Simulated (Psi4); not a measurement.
A dimer, CH4 ··· Br2 (SMILES C and BrBr); the first 5 atoms form monomer A.

```
7

C      0.0000     0.0000     0.0000
H     -0.2599     0.8724     0.5979
H      0.8874     0.2175    -0.5928
H      0.2009    -0.8443     0.6580
H     -0.8284    -0.2456    -0.6631
Br     0.9058     0.8454    -3.7693
Br     1.5235    -1.3325    -4.2570
```

**Question.** What interaction energy does SAPT0/jun-cc-pVDZ, frozen core in Psi4 1.11 give, and which attractive term is the largest?

**Answer.** Total -0.20 kJ/mol: electrostatics -1.56, exchange 4.72, induction -0.31, dispersion -3.06. The most attractive term is dispersion.
